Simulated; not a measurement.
Rock-salt LiH: Voigt–Reuss–Hill shear modulus by level of theory

No measured value is used here.

```csv
level (code),value (GPa),cell (Å³/atom)
LDA,49.1,7.46
PBE,42.6,8.04
PBEsol,44.8,7.88
r²SCAN,44.4,8.03
PBE0,45.0,7.94
```

Each level is taken at its own relaxed cell. Cutoffs differ between the levels. The program's density-functional and Hartree–Fock values are scalar-relativistic unless marked +SOC, with PAW data made under PBE.

The program is a quantum-chemistry and plane-wave code.
